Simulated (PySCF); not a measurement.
## Charge-transfer reorganisation: SMILES C#CC#CC#C, C6H2

Geometry (Å), atoms numbered from 1 in this order:
```xyz
8

C     2.9541    0.8856    0.6864
C     1.8158    0.5532    0.4268
C     0.5413    0.1805    0.1367
C    -0.6043   -0.1535   -0.1262
C    -1.8790   -0.5262   -0.4160
C    -3.0174   -0.8583   -0.6754
H     3.9550    1.1786    0.9126
H    -4.0184   -1.1513   -0.9011
```

The calculation used UKS PBE0/6-31G* four-point reorganisation energy, gas phase in PySCF. Geometry: PBE0/6-31G*.

Task: What is the inner reorganisation energy for hole transfer, with the ionisation energy?

Result: λ = 0.099 (surface of the oxidised species) + 0.100 (surface of the starting species) = 0.199 eV. The ionisation energy is 8.98 eV vertical and 8.88 eV adiabatic without zero-point energy; at the relaxed geometry of the oxidised species the two energies differ by 8.78 eV. Largest bond changes: C2–C3 1.359 → 1.326 Å, C4–C5 1.359 → 1.326 Å, C3–C4 1.222 → 1.246 Å, C5–C6 1.214 → 1.230 Å, C1–C2 1.214 → 1.230 Å. ⟨S²⟩ of the relaxed oxidised species 0.785.

Run time: the PySCF run behind this (8 atoms in its input) took 1.8 s on one thread of Arm Neoverse N1, with a peak memory of 0.45 GiB. The host was shared with other jobs, which can slow a run.
